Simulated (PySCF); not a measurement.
Compound: cyclopropylacetonitrile, C5H7N.
Geometry (PBE0-D3(BJ)/def2-SVP, Å), atoms numbered from 1 in this order:
```xyz
13
C5H7N angstrom
N      3.2680    0.3372    0.3714
C      2.2251    0.3917   -0.1269
C      0.9034    0.4460   -0.7456
C     -0.0773   -0.5236   -0.1235
C     -1.5456   -0.2301   -0.1898
C     -0.8196   -0.1426    1.1204
H      1.0208    0.2445   -1.8237
H      0.5269    1.4786   -0.6589
H      0.2208   -1.5731   -0.2123
H     -2.2302   -1.0656   -0.3551
H     -1.8589    0.7032   -0.6669
H     -0.6347    0.8504    1.5403
H     -0.9986   -0.9165    1.8706
```

Computed, not measured: PBE0-D3(BJ)/def2-SVP geometry optimisation, gas phase in PySCF 2.14.0.

Masses are those of the commonest isotopes; rigid-rotor values at the optimised geometry. The values belong to one conformer with, in the numbering `[N:1]#[C:2][CH2:3][CH:4]1[CH2:5][CH2:6]1`, C2–C3–C4–C5 154°.

(1) What are A, B and C (cm⁻¹)?

(2) Classify the top.

(3) What does the inertial defect say?

(4) Give the other two planar moments, Paa and Pbb, and the rms extents of the mass along the axes.

(5) List the rotational levels J(Ka,Kc) to J = 5 (cm⁻¹).

(6) Which types of transition are allowed, and where do some lines up to J = 5 fall?

(7) Estimate the classical rotational partition function at 50 K, 200 K and 500 K.

## Answers

(1) Ia = 46.05, Ib = 253.43, Ic = 277.27 u·Å²; 505379 MHz·u·Å²/I gives 10975, 1994 and 1823 MHz, that is A = 0.36609, B = 0.06652, C = 0.06080 cm⁻¹.

(2) A near-prolate asymmetric top: κ = (2 × 1994 − 10975 − 1823)/(10975 − 1823) = -0.96.

(3) Not planar: Δ = Ic − Ia − Ib = -22.21 u·Å². For a rigid frame Δ = −2 Σ m c², so Σ m c² = 11.11 u·Å² lies off the ab plane: 7.15 from hydrogen and 3.95 from heavier atoms. The atom farthest from that plane is 1.56 Å away.

(4) Paa = Σ m a² = (Ib + Ic − Ia)/2 = 242.33 and Pbb = Σ m b² = (Ia + Ic − Ib)/2 = 34.94 u·Å². With the mass M = 81.06 u, the rms extents √(P/M) along a, b and c are 1.73, 0.66, 0.37 Å.

(5) Above 0(0,0):
J = 1: 1(0,1) 0.1273, 1(1,1) 0.4269, 1(1,0) 0.4326
J = 2: 2(0,2) 0.3819, 2(1,2) 0.6758, 2(1,1) 0.6930, 2(2,1) 1.5917, 2(2,0) 1.5918
J = 3: 3(0,3) 0.7635, 3(1,3) 1.0491, 3(1,2) 1.0834, 3(2,2) 1.9736, 3(2,1) 1.9740, 3(3,1) 3.4859, 3(3,0) 3.4859
J = 4: 4(0,4) 1.2719, 4(1,4) 1.5468, 4(1,3) 1.6040, 4(2,3) 2.4828, 4(2,2) 2.4841, 4(3,2) 3.9953, 4(3,1) 3.9953, 4(4,1) 6.1122, 4(4,0) 6.1122
J = 5: 5(0,5) 1.9069, 5(1,5) 2.1687, 5(1,4) 2.2545, 5(2,4) 3.1192, 5(2,3) 3.1221, 5(3,3) 4.6322, 5(3,2) 4.6322, 5(4,2) 6.7490, 5(4,1) 6.7490, 5(5,1) 9.4707, 5(5,0) 9.4707
Those of J = 1 are B + C, A + C and A + B.

(6) The dipole components are |μa| = 3.59 D, |μb| = 1.62 D, |μc| = 0.31 D. Intensities carry the squares of the components, which stand as 1.00 : 0.20 : 0.01 (a : b : c). Some lines, for components of 0.1 D or more:

| type | branch | J(Ka,Kc) | MHz | lower level (cm⁻¹) |
| --- | --- | --- | --- | --- |
| a | Q | 2(1,1) ← 2(1,2) | 514 | 0.676 |
| a | R | 2(0,2) ← 1(0,1) | 7631 | 0.127 |
| c | Q | 2(1,2) ← 2(0,2) | 8812 | 0.382 |
| c | Q | 1(1,1) ← 1(0,1) | 8981 | 0.127 |
| b | R | 5(0,5) ← 4(1,4) | 10796 | 1.547 |
| c | R | 4(1,3) ← 3(0,3) | 25197 | 0.763 |
| c | R | 5(1,4) ← 4(0,4) | 29456 | 1.272 |
| b | R | 4(2,3) ← 3(1,2) | 41953 | 1.083 |
| c | R | 5(2,3) ← 4(1,3) | 45512 | 1.604 |
| c | R | 5(3,3) ← 4(2,3) | 64435 | 2.483 |

(7) Point group C1, symmetry number σ = 1; q = (√π/σ)·√((kT/h)³/(ABC)), k/h = 20836.6 MHz/K: 9440 at 50 K, 75500 at 200 K, 298000 at 500 K.

Whether it is a minimum is left open (no frequencies). Zero-point vibration and centrifugal distortion are left out. Quadrupole hyperfine structure (14N) is left out.

The PBE0-D3(BJ)/def2-SVP geometry optimisation behind this (13 atoms in its input) took 33 s (wall time) on one thread of Intel Xeon 6975P-C, with a peak memory of 0.5 GiB. The host was shared with other jobs, which can slow a run.
